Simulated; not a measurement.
CHF3, charge +2, singlet, at a GFN2-xTB geometry of the parent state (a state made from the parent by changing its charge); BLYP/6-311G**.

Here is a job for the program.
Input:
```yaml
crystal:
  periodic: [false, false, false]
  atoms:
    - {symbol: C, position_ang: [0.00184574, 0.00147866, 0.33702587]}
    - {symbol: H, position_ang: [0.00789083, 0.00632154, 1.44084271]}
    - {symbol: F, position_ang: [0.02727377, 1.24268325, -0.13386700]}
    - {symbol: F, position_ang: [1.06198689, -0.64643979, -0.13124532]}
    - {symbol: F, position_ang: [-1.09136790, -0.59793163, -0.11966522]}
basis:
  gaussian:
    orbitals: 6-311G__.json
hamiltonian:
  xc: blyp
total_charge: 2
```
The basis file holds 6-311G** in the JSON format of the Basis Set Exchange.

Output, abridged:

```
Functional definition: BLYP
646 factors; their error is unknown
mean field evaluation 1: about -9152.2686 eV, gradient 1.1e2 eV
mean field evaluation 2: about -9091.0046 eV, gradient 2.3e2 eV
mean field evaluation 4: about -9165.0200 eV, gradient 3.4e1 eV
mean field evaluation 8: about -9167.8894 eV, gradient 2.1e1 eV
mean field evaluation 16: about -9168.6537 eV, gradient 3.5e-5 eV
mean field evaluation 32: about -9168.1002 eV, gradient 4.7e0 eV
mean field evaluation 64: about -9168.6534 eV, gradient 2.1e-1 eV
mean field -9168.65366065 eV, -336.9418072922 hartree, gradient 2.4e-6 eV, S^2 0.000000; 6 other end points of the search recorded, 0 dependent functions left out
reference -9168.65380650 eV, -336.9418126521 hartree; 16, 16 occupied and 62, 62 virtual orbitals, 646 factors
Total energy: -9168.65380650 eV, -336.9418126521 hartree
```
